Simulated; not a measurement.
**SiH3 (silyl radical): UHSE06/6-31G(d) (spherical functions)**

What is the energy change on altering one bond length of SiH3 (silyl radical) at UHSE06/6-31G* (spherical functions)? 

The results are computed with an electronic-structure code.

53 further runs of the same task are left out: 53 set aside as unsound or not needed.

## Step 1: The system as given

The species is SiH3 (4 atoms), meant as a doublet with charge 0. SMILES: `[SiH3]`. The shape is that of a PBE0-D4/def2-TZVP optimisation.

Bond lengths: Si1–H2 1.486 Å, Si1–H3 1.486 Å, Si1–H4 1.486 Å. Angles: H2–Si1–H3 111.2°, H2–Si1–H4 111.2°, H3–Si1–H4 111.2°.

## Step 2: A single-point energy at UHSE06/6-31G(d) (spherical functions)

in.yaml

```yaml
crystal:
  periodic: [false, false, false]
  atoms:
    - {symbol: Si, position_ang: [0.293780, -0.026900, -0.164030]}
    - {symbol: H, position_ang: [0.559150, 0.665300, 1.123900]}
    - {symbol: H, position_ang: [-0.224040, -1.401650, 0.060130]}
    - {symbol: H, position_ang: [-0.628890, 0.763250, -1.019990]}
basis:
  gaussian: {orbitals: 6-31G_st_-spherical.json}
magnetization: {spin_polarized: true, initial_magnetization: 1}
hamiltonian: {xc: {name: HSE06}}
accuracy: high
```

The basis set 6-31G* is read from a file made from the Basis Set Exchange's data (not shown).

The run is started by

```sh
$ dft run in.yaml --threads 1 --pin off --max-ram 3480MiB --events-out events.jsonl --progress --plain --runs-dir runs
```

Output:

```text
Warning: RAYON_NUM_THREADS=1 ignored (pool sized by the plan → 1); use --threads N
Functional definition: HSE06
  name "HSE06"
  parameter a = 0.25
  parameter omega = 0.11/bohr
  exchange = pbe_x - a*pbe_x_sr(omega) + a*exact_x_sr(omega)
  correlation = pbe_c
454 factors; integrals over basis functions are off by at most 3.5e-9 eV
63 factors; integrals over basis functions are off by at most 1.1e-9 eV
mean field evaluation 1: about -7920.1641 eV, gradient 4.9e0 eV
mean field evaluation 2: about -7920.3657 eV, gradient 1.6e0 eV
mean field evaluation 4: about -7920.3895 eV, gradient 3.4e-1 eV
mean field evaluation 8: about -7920.4710 eV, gradient 2.1e-2 eV
mean field evaluation 16: about -7920.4710 eV, gradient 1.4e-6 eV
mean field -7920.47104573 eV, -291.0719422426 hartree, gradient 1.0e-8 eV, S^2 0.752248; 0 other end points of the search recorded, 0 dependent functions left out
reference -7920.47104877 eV, -291.0719423542 hartree; 9, 8 occupied and 15, 16 virtual orbitals, 454 factors
Total energy: -7920.47104877 eV, -291.0719423542 hartree
```

Wall time 2.2 s (1 thread of Arm Neoverse V1, shared host); peak memory 0.11 GiB.

## Step 3: The distorted shape, same level

in.yaml

```yaml
crystal:
  periodic: [false, false, false]
  atoms:
    - {symbol: Si, position_ang: [0.227429, -0.199971, -0.486052]}
    - {symbol: H, position_ang: [0.559150, 0.665300, 1.123900]}
    - {symbol: H, position_ang: [-0.290391, -1.574721, -0.261892]}
    - {symbol: H, position_ang: [-0.695241, 0.590179, -1.342012]}
basis:
  gaussian:
    orbitals: 6-31G_st_-spherical.json
magnetization:
  spin_polarized: true
  initial_magnetization: 1
hamiltonian:
  xc: hse06
accuracy: high
```

The basis set 6-31G* is read from a file made from the Basis Set Exchange's data (not shown).

The run is started by

```sh
$ dft run in.yaml --threads 1 --pin off --max-ram 3480MiB --events-out events.jsonl --progress --plain --runs-dir runs
```

Output (excerpt; [...] marks lines left out):

```text
Warning: RAYON_NUM_THREADS=1 ignored (pool sized by the plan → 1); use --threads N
[... 6 set-up lines as earlier in the session ...]
452 factors; integrals over basis functions are off by at most 3.5e-9 eV
66 factors; integrals over basis functions are off by at most 1.1e-9 eV
mean field evaluation 1: about -7919.5444 eV, gradient 4.1e0 eV
mean field evaluation 2: about -7919.6961 eV, gradient 1.4e0 eV
mean field evaluation 4: about -7919.7160 eV, gradient 1.4e-1 eV
mean field evaluation 8: about -7919.7259 eV, gradient 8.6e-3 eV
mean field evaluation 16: about -7919.7259 eV, gradient 4.0e-6 eV
mean field -7919.72591905 eV, -291.0445593419 hartree, gradient 6.0e-8 eV, S^2 0.751992; 0 other end points of the search recorded, 0 dependent functions left out
reference -7919.72592204 eV, -291.0445594520 hartree; 9, 8 occupied and 15, 16 virtual orbitals, 452 factors
Total energy: -7919.72592204 eV, -291.0445594520 hartree
```

It took 2.1 s on 1 thread of Arm Neoverse V1, shared host; peak memory 0.11 GiB.

## Step 4: Outcome

At UHSE06/6-31G* (spherical functions):

| quantity | value |
| --- | --- |
| first shape: total energy | -291.07194 Eh |
| first shape: ⟨S²⟩ | 0.752 |
| distorted shape: total energy | -291.04456 Eh |
| distorted shape: ⟨S²⟩ | 0.752 |
| energy change with the Si1–H2 bond stretched from 1.486 to 1.858 Å | 0.745 eV |

**Reading.** With the Si1–H2 bond stretched from 1.486 to 1.858 Å the energy rises by 0.75 eV (17.2 kcal/mol). The first shape isn't relaxed at this level, so the change isn't measured from a minimum.
